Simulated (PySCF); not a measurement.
Match the calculated data to a structure.

All candidates are C3H4FNO.

* Polarisability: 46.1 au [CAM-B3LYP/def2-SVPD]
* Dipole: 4.50 D [CAM-B3LYP/def2-SVPD]
* UV, strongest line: among the 8 lowest singlet transitions: S5 at 8.41 eV (147 nm, f = 0.039) [TDDFT CAM-B3LYP/def2-SVPD]
* Triplet: lowest triplet excitation (Tamm–Dancoff): 6.33 eV [TDA CAM-B3LYP/def2-SVPD]
* Rotational structure: rotational constants A, B, C: 7.663, 2.448, 1.953 GHz [GFN2-xTB]
* UV, first state: lowest singlet excitation: 7.62 eV (163 nm, f = 0.002) [TDDFT CAM-B3LYP/def2-SVPD]

The electronic properties come from PySCF, for the isolated species, density fitting. Levels stand in brackets. Geometry: GFN2-xTB, one conformer, isolated molecule.

Question: Which candidate is it?
A. `CO[C@H](F)C#N`
B. `N#CCOCF`
C. `O=CN/C=C\F`

Answer: A. It is `CO[C@H](F)C#N`. Numbering: `[CH3:1][O:2][C@H:3]([F:4])[C:5]#[N:6]`. Its formula, C3H4FNO, gives 2 degrees of unsaturation: 0 rings and 2 π bonds in the structure found. The optimised geometry has point group C1 and is an asymmetric top.

The others, at the same levels:
- `N#CCOCF` fails: its computed lowest singlet excitation is 7.41 eV (167 nm, f = 0.001) (against 7.62 eV), strongest line among the 8 lowest singlet transitions is S6 at 8.99 eV (138 nm, f = 0.010) (against S5 at 8.41 eV) and rotational constant A is 7.993 GHz (against 7.663 GHz).
- `O=CN/C=C\F` fails: its computed lowest singlet excitation is 5.51 eV (225 nm, f = 0.001) (against 7.62 eV), lowest triplet excitation (Tamm–Dancoff) is 3.92 eV (against 6.33 eV) and strongest line among the 8 lowest singlet transitions is S2 at 6.09 eV (204 nm, f = 0.513) (against S5 at 8.41 eV).

Each candidate is one conformer, not necessarily the lowest. Dipoles, sizes and rotational constants follow the conformer. The torsions of the flexible species, by atom-mapped SMILES:
- `[CH3:1][O:2][C@H:3]([F:4])[C:5]#[N:6]`: C1–O2–C3–F4 -68°
- `[N:1]#[C:2][CH2:3][O:4][CH2:5][F:6]`: C2–C3–O4–C5 -67°, C3–O4–C5–F6 -68°
- `[O:1]=[CH:2][NH:3]/[CH:4]=[CH:5]\[F:6]`: O1–C2–N3–C4 0°, C2–N3–C4–C5 180°

Run times: 3 timed runs behind this (TDDFT CAM-B3LYP/def2-SVPD; inputs of 10 atoms) needed 19 to 32 s of wall time each, on one thread of Arm Neoverse N1 or Arm Neoverse V1 (where recorded). Some hosts were shared with other jobs.
